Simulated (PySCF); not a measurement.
```xyz
4

C      0.5596     0.4612    -0.0705
C     -0.7319     0.1817     0.0096
H      1.3976    -0.0377     0.4220
H     -1.2254    -0.6052     0.5847
```

Charge 0, multiplicity 3.

### Question
Give the Mulliken and meta-Löwdin atomic charges from B3LYP-D3(BJ)/def2-TZVP in PySCF 2.14.0.

### Answer

| atom | Mulliken (e) | meta-Löwdin (e) |
|---|---|---|
| C1 | -0.14 | -0.13 |
| C2 | -0.14 | -0.13 |
| H3 | 0.14 | 0.13 |
| H4 | 0.14 | 0.13 |
